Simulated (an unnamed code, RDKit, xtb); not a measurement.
Molecule: dimethyl thioether, C₂H₆S, charge 0, multiplicity 1. SMILES: CSC

Atoms: C1, S2, C3, H4, H5, H6, H7, H8, H9. Bonds: C1-S2, C1-H4, C1-H5, C1-H6, S2-C3, C3-H7, C3-H8, C3-H9.

Optimised bond lengths (Å) and angles (degrees) at several levels: GFN-FF with xtb; MMFF94 with RDKit; UFF with RDKit; GFN1-xTB with xtb; GFN2-xTB with xtb; B3LYP-D3(BJ)/def2-TZVP with the unnamed code.

```json
[
 {"coordinate": "C1-S2", "GFN-FF": "1.762", "MMFF94": "1.808", "UFF": "1.821", "GFN1-xTB": "1.812", "GFN2-xTB": "1.815", "B3LYP-D3(BJ)/def2-TZVP": "1.811"},
 {"coordinate": "C1-H4", "GFN-FF": "1.088", "MMFF94": "1.093", "UFF": "1.109", "GFN1-xTB": "1.088", "GFN2-xTB": "1.085", "B3LYP-D3(BJ)/def2-TZVP": "1.089"},
 {"coordinate": "C1-H5", "GFN-FF": "1.088", "MMFF94": "1.093", "UFF": "1.110", "GFN1-xTB": "1.090", "GFN2-xTB": "1.087", "B3LYP-D3(BJ)/def2-TZVP": "1.091"},
 {"coordinate": "S2-C3", "GFN-FF": "1.762", "MMFF94": "1.808", "UFF": "1.821", "GFN1-xTB": "1.812", "GFN2-xTB": "1.815", "B3LYP-D3(BJ)/def2-TZVP": "1.811"},
 {"coordinate": "S2-C1-H4", "GFN-FF": "109.9", "MMFF94": "109.2", "UFF": "109.0", "GFN1-xTB": "106.3", "GFN2-xTB": "107.0", "B3LYP-D3(BJ)/def2-TZVP": "107.2"},
 {"coordinate": "S2-C1-H5", "GFN-FF": "110.5", "MMFF94": "110.4", "UFF": "110.1", "GFN1-xTB": "111.4", "GFN2-xTB": "109.5", "B3LYP-D3(BJ)/def2-TZVP": "111.1"}
]
```
